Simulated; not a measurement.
**A cut through the energy surface**

C3H4F (SMILES [CH]=CCF), doublet, at its PBE0-D4/def2-TZVP minimum:

C1  (-0.126, 1.371, -0.737)
C2  (-0.203, 0.090, -0.506)
C3  (0.325, -0.577, 0.721)
F4  (-0.670, -1.338, 1.311)
H5  (-0.390, 2.069, -1.517)
H6  (-0.664, -0.574, -1.244)
H7  (0.675, 0.159, 1.448)
H8  (1.145, -1.257, 0.468)
(Å)

The bond length C3–H7 (1.092 Å at the minimum) is set to the values below, with the rest relaxed at PBE0-D4/def2-TZVP at each step. Each method's energies count from its own value at the PBE0-D4 minimum structure. Basis: def2-TZVPP; cores frozen in the correlated methods; orbitals are unrestricted.

CCSD(T) energies along the scan:
```json
{"bond length (Å)": "0.983", "CCSD(T) (eV)": "0.233"}
{"bond length (Å)": "1.005", "CCSD(T) (eV)": "0.140"}
{"bond length (Å)": "1.037", "CCSD(T) (eV)": "0.050"}
{"bond length (Å)": "1.074", "CCSD(T) (eV)": "0.004"}
{"bond length (Å)": "1.116", "CCSD(T) (eV)": "0.011"}
{"bond length (Å)": "1.160", "CCSD(T) (eV)": "0.072"}
{"bond length (Å)": "1.208", "CCSD(T) (eV)": "0.185"}
{"bond length (Å)": "1.258", "CCSD(T) (eV)": "0.341"}
{"bond length (Å)": "1.310", "CCSD(T) (eV)": "0.533"}
```
They count from the CCSD(T) energy at the PBE0-D4 minimum.

Minimum and curvature along this coordinate at CCSD(T): A fifth-order fit through the nearest points gives 1.089 Å, with a curvature of about 33 eV/Å².

Largest difference from the CCSD(T) curve over the scan: PBE-D4 0.069; PBE0-D4 0.006; MP2 0.036 eV. Each curve counts from its own value at the minimum.

No T1 diagnostic of these runs exceeds 0.030. ⟨S²⟩ of the unrestricted Hartree–Fock references: 0.93 (a pure state has 0.75). The unrestricted reference is spin-contaminated, which hurts MP2 most.

For scale, one of the runs: CCSD(T)/def2-TZVPP, 180 basis functions (an equivalent command: `dft run in.yaml --threads 4`). Time: 38 s of wall clock on 4 CPU threads; the host was shared. Peak host memory: 5.2 GiB.
